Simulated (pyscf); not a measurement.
F–SiH₃ + ammonia (NH₃) -> H₂N–SiH₂–F + hydrogen (H₂) (four-centre exchange; singlet surface; H–Si, H–N broken, N–Si, H–H formed). PySCF, gas phase, ωB97X-D3(BJ)/def2-SVP geometries. Energies in kcal/mol from the separated reactants.

| level | barrier | reaction energy |
|---|---|---|
| ωB97X-D3(BJ)/def2-TZVP | 31.9 | -13.5 |
| PBE/def2-TZVP | 27.3 | -12.0 |
| r²SCAN/def2-TZVP | ___ | ___ |
| B3LYP-D3(BJ)/def2-TZVP | 32.5 | -13.0 |
| M06-2X/def2-TZVP | 32.1 | -15.4 |
| HF/def2-TZVP | ___ | -9.7 |

Question: What belongs in the gaps?

Answer: 
- r²SCAN/def2-TZVP, barrier: 28.7
- r²SCAN/def2-TZVP, reaction energy: -13.8
- HF/def2-TZVP, barrier: 50.7

The functionals in the table span 5.2 kcal/mol in this barrier, from PBE to B3LYP-D3(BJ). On the reactant side the descent ends in a complex (not fully relaxed), 4.3 kcal/mol under the separated species and 36.2 kcal/mol under the saddle at ωB97X-D3(BJ)/def2-TZVP. At the saddle there is also a short H–Si contact that neither side keeps. The same reactants have a lower exit, to H₂N–SiH₃ + HF (barrier +26.3 kcal/mol at ωB97M-D3(BJ)/def2-TZVP, against +31.9 kcal/mol here). One saddle was located; it need not be the lowest between these sides.
